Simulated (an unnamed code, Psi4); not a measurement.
System: SiPH₄, net charge 0, doublet state. SMILES: P[SiH2]
Geometry: optimised at B3LYP-D3(BJ)/def2-TZVP (unnamed code).

Wanted: enthalpy of formation at 298 K, in kcal/mol. Conventions: non-relativistic; no spin-orbit coupling; no dispersion term unless named; 6-31G* and kin with 6d, 5d where marked; valence correlation only; open shells spin-unrestricted. CBS marks a two-point X^-3 extrapolation of the correlation energy; Hartree-Fock from the larger set. [CCSD(T)-MP2]/basis is that difference in the basis named. First-principles rows: single points at B3LYP-D3(BJ) geometries (unnamed code), with unscaled harmonic terms from B3LYP/6-31G* (unnamed code) at its own minima, enthalpies of formation by atomisation with measured atoms.

```
species          coefficient  E at wB97X-D/6-31G* (Psi4), Eh  E at PBE/def2-TZVPD (unnamed code), Eh  H(298 K) - E, kcal/mol
---------------  -----------  ------------------------------  --------------------------------  ----------------------
[SiH2]P (SiPH4)           +1                      -633.14957                        -632.90123                   24.00
H atom                    -4                        -0.50061                          -0.49962                       -
P atom                    -1                      -341.23210                        -341.10318                       -
Si atom                   -1                      -289.34133                        -289.22297                       -
```

The atoms take no thermal term, since their enthalpies of formation at 0 K are used: the result is the sum of coefficient times E, plus the molecule's thermal term, plus number times (enthalpy of formation minus H(298) - H(0)) over the atoms. Measured values of the atoms (G2/97 table in ASE), kcal/mol:

```json
[
 {"atom": "H", "number": "4", "enthalpy of formation of the gas at 0 K": "51.63", "H(298) - H(0) of the element's standard state": "1.01"},
 {"atom": "P", "number": "1", "enthalpy of formation of the gas at 0 K": "75.42", "H(298) - H(0) of the element's standard state": "1.28"},
 {"atom": "Si", "number": "1", "enthalpy of formation of the gas at 0 K": "106.60", "H(298) - H(0) of the element's standard state": "0.76"}
]
```

Coupled cluster (unnamed code) is a level with limits of its own, used here on species with T1 under 0.025 (0.045 for open shells) and stable references: RI-MP2/CBS(aug-cc-pV(T+d)Z,aug-cc-pV(Q+d)Z)+[CCSD(T)-MP2]/aug-cc-pV(T+d)Z. Value to compare with, RI-MP2/CBS(aug-cc-pV(T+d)Z,aug-cc-pV(Q+d)Z)+[CCSD(T)-MP2]/aug-cc-pV(T+d)Z (unnamed code): 42.5 kcal/mol. 1 Eh = 627.5095 kcal/mol.

Task: Work the quantity out at each level, and compare with RI-MP2/CBS(aug-cc-pV(T+d)Z,aug-cc-pV(Q+d)Z)+[CCSD(T)-MP2]/aug-cc-pV(T+d)Z (unnamed code).

Result: 
- wB97X-D/6-31G*: the sum of coefficient times E is -0.57370 Eh, or -360.00 kcal/mol; the thermal terms add 24.00; the atoms' measured terms add 382.46. Result: 46.5 kcal/mol. Its difference against RI-MP2/CBS(aug-cc-pV(T+d)Z,aug-cc-pV(Q+d)Z)+[CCSD(T)-MP2]/aug-cc-pV(T+d)Z (unnamed code) is 4.0 kcal/mol.
- PBE/def2-TZVPD: the sum of coefficient times E is -0.57660 Eh, or -361.82 kcal/mol; the thermal terms add 24.00; the atoms' measured terms add 382.46. Result: 44.6 kcal/mol. Its difference against RI-MP2/CBS(aug-cc-pV(T+d)Z,aug-cc-pV(Q+d)Z)+[CCSD(T)-MP2]/aug-cc-pV(T+d)Z (unnamed code) is 2.1 kcal/mol.
